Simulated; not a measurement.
**Rock-salt YN**

Method: B3LYP (VWN-RPA form) (plane waves, PAW).

Run with plane-wave cutoff 520 eV, 10×10×10 k mesh, scalar-relativistic PAW data made under PBE.

Cell (relaxed at this level):

```
YN
1.0
    0.00000     2.46197     2.46197
    2.46197     0.00000     2.46197
    2.46197     2.46197     0.00000
Y N
1 1
Direct
  0.00000   0.00000   0.00000
  0.50000   0.50000   0.50000
```

```yaml
elastic constant C11: 309 GPa
elastic constant C12: 91.3 GPa
elastic constant C44: 134 GPa
Voigt–Reuss–Hill bulk modulus: 164 GPa
polycrystal shear modulus (Hill average): 123 GPa
young_modulus: 296 GPa
poisson_ratio: 0.199
```

Elastic constants are with the ions relaxed.
